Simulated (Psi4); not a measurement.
# N2H (dinitrogen monohydride): ROCISD/6-31+G(d) (Cartesian functions, opdm yes), part 2 of 2

Psi4 1.11.

## (3) The singlet anion at the same level

File hn2.py:

```python
import psi4

psi4.set_memory('1600 MB')
psi4.set_num_threads(1)
psi4.core.set_output_file('hn2.out', False)

geom = psi4.geometry("""
-1 1
N      0.715210    -0.640440     0.325220
N     -0.243160    -0.185380    -0.152740
H     -0.472040     0.825820    -0.172480
units angstrom
""")

options = {'basis': '6-31+G*', 'scf_type': 'pk', 'opdm': True}
psi4.set_options(options)

energy_value, wavefunction = psi4.energy("cisd", return_wfn=True)
psi4.oeprop(wavefunction, "MAYER_INDICES", "WIBERG_LOWDIN_INDICES", "MULTIPOLE(3)", "LOWDIN_CHARGES", "MBIS_CHARGES", title="CISD")
print(f'total energy {energy_value:.8f} hartree = {energy_value * 27.211386:.5f} eV')
```

Command:

```bash
$ python hn2.py
```

hn2.out:

```text
=> Loading Basis Set <=

    Name: 6-31+G*
    Role: ORBITAL
    Keyword: BASIS

         ---------------------------------------------------------
                                   SCF
                              RHF Reference
                        1 Threads,   1525 MiB Core
         ---------------------------------------------------------

  ==> Geometry <==

    Molecular point group: cs
    Full point group: Cs

    Geometry (in Angstrom), charge = -1, multiplicity = 1:

       Center              X                  Y                   Z               Mass
    ------------   -----------------  -----------------  -----------------  -----------------
         N            0.560951250618    -0.271693951755     0.000000000000    14.003074004430
         N           -0.509178098764     0.185276066617     0.000000000000    14.003074004430
         H           -0.719354306234     1.200720365342     0.000000000000     1.007825032230

  Running in cs symmetry.

  Rotational constants: A =     27.52428  B =      1.54470  C =      1.46262 [cm^-1]
  Rotational constants: A = 825157.14869  B =  46308.99968  C =  43848.17724 [MHz]
  Nuclear repulsion =   27.754370072613362

  Charge       = -1
  Multiplicity = 1
  Electrons    = 16
  Nalpha       = 8
  Nbeta        = 8

  ==> Algorithm <==

  SCF Algorithm Type is PK.
  DIIS enabled.
  MOM disabled.
  Fractional occupation disabled.
  Guess Type is SAD.
  Energy threshold   = 1.00e-08
  Density threshold  = 1.00e-08
  Integral threshold = 1.00e-12

  ==> Primary Basis <==

  Basis Set: 6-31+G*
    Blend: 6-31+G*
    Number of shells: 18
    Number of basis functions: 40
    Number of Cartesian functions: 40
    Spherical Harmonics?: false
    Max angular momentum: 2

  ==> Integral Setup <==

  Using in-core PK algorithm.
   Calculation information:
      Number of atoms:                   3
      Number of AO shells:              18
      Number of primitives:             38
      Number of atomic orbitals:        40
      Number of basis functions:        40

      Integral cutoff                 1.00e-12
      Number of threads:                 1

  Performing in-core PK
  Using 673220 doubles for integral storage.
  We computed 14706 shell quartets total.
  Whereas there are 14706 unique shell quartets.

  ==> DiskJK: Disk-Based J/K Matrices <==

    J tasked:                  Yes
    K tasked:                  Yes
    wK tasked:                  No
    Memory [MiB]:             1144
    Schwarz Cutoff:          1E-12

  Minimum eigenvalue in the overlap matrix is 2.7956183914E-04.
  Reciprocal condition number of the overlap matrix is 4.1812707446E-05.
    Using symmetric orthogonalization.

  ==> Pre-Iterations <==

  SCF Guess: Superposition of Atomic Densities via on-the-fly atomic UHF (no occupation information).

   -------------------------
    Irrep   Nso     Nmo
   -------------------------
     A'        30      30
     A"        10      10
   -------------------------
    Total      40      40
   -------------------------

  ==> Iterations <==

                        Total Energy        Delta E     RMS |[F,P]|

   @RHF iter SAD:  -108.64863376944560   -1.08649e+02   0.00000e+00
   @RHF iter   1:  -109.22876777375929   -5.80134e-01   1.39386e-02 ADIIS/DIIS
   @RHF iter   2:  -109.31008771731869   -8.13199e-02   9.46585e-03 ADIIS/DIIS
   @RHF iter   3:  -109.34991797366791   -3.98303e-02   1.09434e-03 ADIIS/DIIS
   @RHF iter   4:  -109.35088235361448   -9.64380e-04   5.77894e-04 ADIIS/DIIS
   @RHF iter   5:  -109.35110917986910   -2.26826e-04   1.75912e-04 ADIIS/DIIS
   @RHF iter   6:  -109.35116379236065   -5.46125e-05   6.45996e-05 DIIS
   @RHF iter   7:  -109.35117457448953   -1.07821e-05   1.33820e-05 DIIS
   @RHF iter   8:  -109.35117521270942   -6.38220e-07   3.81781e-06 DIIS
   @RHF iter   9:  -109.35117527162654   -5.89171e-08   1.21242e-06 DIIS
   @RHF iter  10:  -109.35117527655481   -4.92827e-09   3.12985e-07 DIIS
   @RHF iter  11:  -109.35117527687592   -3.21108e-10   9.44190e-08 DIIS
   @RHF iter  12:  -109.35117527691717   -4.12541e-11   3.99843e-08 DIIS
   @RHF iter  13:  -109.35117527692810   -1.09281e-11   1.20861e-08 DIIS
   @RHF iter  14:  -109.35117527692879   -6.82121e-13   3.63685e-09 DIIS
  Energy and wave function converged.

  ==> Post-Iterations <==

    Orbital Energies [Eh]
    ---------------------

    Doubly Occupied:

       1Ap   -15.344410     2Ap   -15.295327     3Ap    -1.079325
       4Ap    -0.590346     5Ap    -0.341947     6Ap    -0.281427
       1App   -0.246704     7Ap     0.012583

    Virtual:

       8Ap     0.305748     9Ap     0.343061     2App    0.355542
       3App    0.373116    10Ap     0.375735    11Ap     0.428165
      12Ap     0.433826    13Ap     0.529000     4App    0.529693
      14Ap     0.617690    15Ap     0.941482    16Ap     1.271128
       5App    1.357441    17Ap     1.388016    18Ap     1.431695
       6App    1.459190    19Ap     1.470152    20Ap     1.499980
      21Ap     1.532465    22Ap     1.898892     7App    2.069439
      23Ap     2.101150     8App    2.124859    24Ap     2.353450
       9App    2.540147    25Ap     2.765391    26Ap     3.096751
      10App    3.219493    27Ap     3.354830    28Ap     3.501445
      29Ap     4.351578    30Ap     4.599970

    Final Occupation by Irrep:
             Ap   App
    DOCC [     7,    1 ]
    NA   [     7,    1 ]
    NB   [     7,    1 ]

  @RHF Final Energy:  -109.35117527692879

   => Energetics <=

    Nuclear Repulsion Energy =             27.7543700726133622
    One-Electron Energy =                -207.8772848648793001
    Two-Electron Energy =                  70.7717395153371456
    Total Energy =                       -109.3511752769287853

Computation Completed

Properties will be evaluated at   0.000000,   0.000000,   0.000000 [a0]

Properties computed using the SCF density matrix

 Multipole Moments:

 ------------------------------------------------------------------------------------
     Multipole            Electronic (a.u.)      Nuclear  (a.u.)        Total (a.u.)
 ------------------------------------------------------------------------------------

 L = 1.  Multiply by 2.5417464519 to convert [e a0] to [Debye]
 Dipole X            :          0.3476640           -0.6745231           -0.3268590
 Dipole Y            :         -0.5143241            1.1258897            0.6115656
 Dipole Z            :          0.0000000            0.0000000            0.0000000
 Magnitude           :                                                    0.6934330

 ------------------------------------------------------------------------------------

	total time  =          0 seconds =       0.00 minutes
 MINTS: Wrapper to libmints.

   Calculation information:
      Number of threads:                 1
      Number of atoms:                   3
      Number of AO shells:              18
      Number of SO shells:              18
      Number of primitives:             38
      Number of atomic orbitals:        40
      Number of basis functions:        40

      Number of irreps:                  2
      Integral cutoff                 1.00e-12
      Number of functions per irrep: [  30   10 ]

 OEINTS: Overlap, kinetic, potential, dipole, and quadrupole integrals
         stored in file 35.

      Computing two-electron integrals...done
      Computed 166846 non-zero two-electron integrals.
        Stored in file 33.

        ==> Transform all two-electron integrals <==

	Presorting SO-basis two-electron integrals.
	Sorting File: SO Ints (nn|nn) nbuckets = 1
	Constructing frozen core operators
	Starting first half-transformation.
	Sorting half-transformed integrals.
	First half integral transformation complete.
	Starting second half-transformation.
	Two-electron integral transformation complete.

	total time  =          0 seconds =       0.00 minutes

        **********************************************************
        *                                                        *
        *                   CCSD Integral Sort                   *
        *                                                        *
        **********************************************************

        CC integral sort will use                     12.76 mb

        Number of (ab|cd) temporary files:                2
        Number of (ab|ci) temporary files:                3
        Starting temporary file number:                 270

        Initial sort........done.

        Sort (IJ|KL)........done.
        Sort (IJ|KA) 1/2....done.
        Sort (IJ|KA) 2/2....done.
        Sort (IA|JB)........done.
        Sort (IJ|AB)........done.
        Sort (IA|BC) 1/3....done.
        Sort (IA|BC) 2/3....done.
        Sort (IA|BC) 3/3....done.
        Sort (AB|CD) 1/2....done.
        Sort (AB|CD) 2/2....done.

	total time  =          0 seconds =       0.00 minutes

        *******************************************************
        *                                                     *
        *                        CISD                         *
        *      Singles Doubles Configuration Interaction      *
        *                                                     *
        *                                                     *
        *******************************************************

  ==> Input parameters <==

        Freeze core orbitals?                  no
        Use frozen natural orbitals?           no
        r_convergence:                  1.000e-07
        e_convergence:                  1.000e-06
        Number of DIIS vectors:                 8
        Number of frozen core orbitals:         0
        Number of active occupied orbitals:     8
        Number of active virtual orbitals:     32
        Number of frozen virtual orbitals:      0

  ==> Memory <==

        available memory =                           1525.88 mb
        minimum memory requirements for QCISD =         1.52 mb
        (T) algorithm:                                  1.15 mb (low-memory)
        memory requirements for QCISD(T) =              1.15 mb

  ==> Define tiling <==

        v(ab,cd) diagrams will be evaluated in   1 blocks.
        v(ab,ci) diagrams will be evaluated in   1 blocks over ov2.
        v(ab,ci) diagrams will be evaluated in   1 blocks over ov.

  Allocate cpu memory (     3.65 mb).....done.
  Initialize cpu memory..................done.

  Begin CISD iterations

   Iter  DIIS          Energy       d(Energy)          |d(T)|     time
      0   0 1   -0.3353049422   -0.3353049422    0.2922866237        0
      1   1 1   -0.3044367849    0.0308681573    0.0597650846        0
      2   2 1   -0.3174078648   -0.0129710798    0.0170204033        0
      3   3 1   -0.3181906127   -0.0007827479    0.0065779233        0
      4   4 1   -0.3183773418   -0.0001867291    0.0019142908        0
      5   5 1   -0.3183911834   -0.0000138416    0.0006929741        0
      6   6 1   -0.3183929558   -0.0000017724    0.0002157375        0
      7   7 1   -0.3183931118   -0.0000001560    0.0000888601        0
      8   8 1   -0.3183931373   -0.0000000255    0.0000331672        0
      9   8 2   -0.3183931410   -0.0000000037    0.0000102822        0
     10   8 3   -0.3183931413   -0.0000000004    0.0000030473        0
     11   8 4   -0.3183931414   -0.0000000000    0.0000011920        0
     12   8 5   -0.3183931414   -0.0000000000    0.0000004693        0
     13   8 6   -0.3183931414   -0.0000000000    0.0000001744        0
     14   8 7   -0.3183931414   -0.0000000000    0.0000000634        0

  CISD iterations converged!

  CISD variational energy:      -0.318393141371
  CISD transition energy:       -0.318393140561

        OS SCS-MP2 correlation energy:          -0.296349088200
        SS SCS-MP2 correlation energy:          -0.029449122908
        SCS-MP2 correlation energy:             -0.325798211108
      * SCS-MP2 total energy:                 -109.676973488036

        OS MP2 correlation energy:              -0.246957573500
        SS MP2 correlation energy:              -0.088347368724
        MP2 correlation energy:                 -0.335304942224
      * MP2 total energy:                     -109.686480219153

        OS CISD correlation energy:             -0.247313951578
        SS CISD correlation energy:             -0.071079188983
        CISD correlation energy:                -0.318393141371
      * CISD total energy:                    -109.669568418300

  Total time for CISD iterations:       0.08 s (user)
                                        0.07 s (system)
                                           0 s (total)

  Time per iteration:                   0.01 s (user)
                                        0.00 s (system)
                                        0.00 s (total)

	total time  =          1 seconds =       0.02 minutes

Properties will be evaluated at   0.000000,   0.000000,   0.000000 [a0]

Properties computed using the CISD density matrix

 Multipole Moments:

 ------------------------------------------------------------------------------------
     Multipole            Electronic (a.u.)      Nuclear  (a.u.)        Total (a.u.)
 ------------------------------------------------------------------------------------

 L = 1.  Multiply by 2.5417464519 to convert [e a0] to [Debye]
 Dipole X            :          0.3165846           -0.6745231           -0.3579385
 Dipole Y            :         -0.5248097            1.1258897            0.6010800
 Dipole Z            :          0.0000000            0.0000000            0.0000000
 Magnitude           :                                                    0.6995835

 L = 2.  Multiply by 1.3450342976 to convert [e a0^2] to [Debye ang]
 Quadrupole XX       :        -31.9613854           16.1946758          -15.7667096
 Quadrupole XY       :          9.0788238           -9.2524947           -0.1736710
 Quadrupole XZ       :          0.0000000            0.0000000            0.0000000
 Quadrupole YY       :        -20.5931080            7.8518544          -12.7412536
 Quadrupole YZ       :          0.0000000            0.0000000            0.0000000
 Quadrupole ZZ       :        -10.7353686            0.0000000          -10.7353686
 Traceless XX        :        -10.8647647            8.1791658           -2.6855990
 Traceless YY        :          0.5035127           -0.1636557            0.3398570
 Traceless ZZ        :         10.3612521           -8.0155101            2.3457420

 L = 3.  Multiply by 0.7117614979 to convert [e a0^3] to [Debye ang^2]
 Octupole XXX        :         -1.2962879           -0.4098428           -1.7061307
 Octupole XXY        :         -1.7218679            2.4235478            0.7016798
 Octupole XXZ        :          0.0000000            0.0000000            0.0000000
 Octupole XYY        :          4.3583468           -5.8684083           -1.5100615
 Octupole XYZ        :          0.0000000            0.0000000            0.0000000
 Octupole XZZ        :          0.2117823            0.0000000            0.2117823
 Octupole YYY        :        -10.2266002           11.0351692            0.8085690
 Octupole YYZ        :          0.0000000            0.0000000            0.0000000
 Octupole YZZ        :         -0.1703304            0.0000000           -0.1703304
 Octupole ZZZ        :          0.0000000            0.0000000            0.0000000

 ------------------------------------------------------------------------------------
  Lowdin Charges: (a.u.)
   Center  Symbol    Alpha    Beta     Spin     Total
       1     N     3.80207  3.80207  0.00000 -0.60414
       2     N     3.78640  3.78640  0.00000 -0.57280
       3     H     0.41153  0.41153  0.00000  0.17694

  Total alpha =  8.00000, Total beta =  8.00000, Total charge = -1.00000
  ==> Computing MBIS Charges <==

  Electron Count from Grid (Expected Number): 16.00000 (16.00000)
  Difference:  0.00000

  MBIS Charges: (a.u.)
   Center  Symbol  Z      Pop.       Charge
      1       N    7    7.688167   -0.688167
      2       N    7    7.381863   -0.381863
      3       H    1    0.929971    0.070029

  MBIS Dipoles: [e a0]
   Center  Symbol  Z        X           Y           Z
      1       N    7   -0.313340    0.071184    0.000000
      2       N    7    0.403211    0.198200    0.000000
      3       H    1    0.009443   -0.046827   -0.000000

  MBIS Quadrupoles: [e a0^2]
   Center  Symbol  Z      XX        XY        XZ        YY        YZ        ZZ
      1       N    7   -6.7314   -0.3770   -0.0000   -6.6159    0.0000   -5.2863
      2       N    7   -5.9107   -0.3679   -0.0000   -5.2494   -0.0000   -4.7805
      3       H    1   -0.6613    0.0122    0.0000   -0.8614   -0.0000   -0.6686

  MBIS Octupoles: [e a0^3]
   Center  Symbol  Z      XXX       XXY       XXZ       XYY       XYZ       XZZ       YYY       YYZ       YZZ       ZZZ
      1       N    7   -2.2432   -1.1403    0.0000   -1.4158   -0.0000   -0.7114    1.7759    0.0000    0.0400   -0.0000
      2       N    7    2.6330    1.3792    0.0000    0.9543    0.0000    0.9716    0.3220    0.0000    0.3996    0.0000
      3       H    1    0.0913   -0.0540    0.0000    0.1019    0.0000    0.0465   -0.4028   -0.0000   -0.1333    0.0000

  MBIS Radial Moments:
   Center  Symbol  Z      [a0^2]      [a0^3]      [a0^4]
      1       N    7   18.633564   51.037163   179.762517
      2       N    7   15.940589   40.619007   132.567060
      3       H    1    2.191340    5.136616   14.933713

  MBIS Valence Widths: [a0]
   Center  Symbol  Z     Width
      1       N    7    0.500662
      2       N    7    0.476929
      3       H    1    0.435000

  MBIS Valence Charges: (a.u.)
   Center  Symbol  Z     Charge
      1       N    7   -5.956556
      2       N    7   -5.681438
      3       H    1   -0.929971

  Mayer Bond Indices:

  Irrep: 1 Size: 3 x 3

                 1                   2                   3

    1     0.00000000000000     1.60831286573187     0.09072843926551
    2     1.60831286573187     0.00000000000000     0.72006699827068
    3     0.09072843926551     0.72006699827068     0.00000000000000

  Atomic Valences:

 #  #
 Irrep: 1
      1:    1.699041304997376
      2:    2.328379864002549
      3:    0.810795437536186

  Wiberg Bond Indices using Orthogonal Lowdin Orbitals:

  Irrep: 1 Size: 3 x 3

                 1                   2                   3

    1     0.00000000000000     2.62978183118205     0.13435252870994
    2     2.62978183118205     0.00000000000000     0.80362823051265
    3     0.13435252870994     0.80362823051265     0.00000000000000

  Atomic Valences:

 #  #
 Irrep: 1
      1:    2.764134359891989
      2:    3.433410061694697
      3:    0.937980759222589
```

Standard output:

```text
total energy -109.66956842 hartree = -2984.26096 eV
```

It took 2.4 s on 1 thread of Intel Xeon 6975P-C (Granite Rapids), shared host; peak memory 0.21 GiB.

Atomic charges (e):

| atom | Löwdin | MBIS |
| --- | --- | --- |
| N1 | -0.604 | -0.688 |
| N2 | -0.573 | -0.382 |
| H3 | +0.177 | +0.070 |

## (4) What came out

What follows sums up all 2 parts.

At ROCISD/6-31+G* (Cartesian functions, opdm yes):

```
                                         quantity          value
                        doublet N2H: total energy  -109.72431 Eh
  doublet N2H: dipole moment (correlated density)         2.28 D
                  doublet N2H: correlation energy     -306.8 mEh
                      singlet anion: total energy  -109.66957 Eh
                singlet anion: correlation energy     -318.4 mEh
vertical electron affinity (to the singlet anion)      -1.490 eV
```

What this shows: The anion lies 1.49 eV (34 kcal/mol) above the neutral: the electron isn't bound at this level, and such a value depends on the basis.
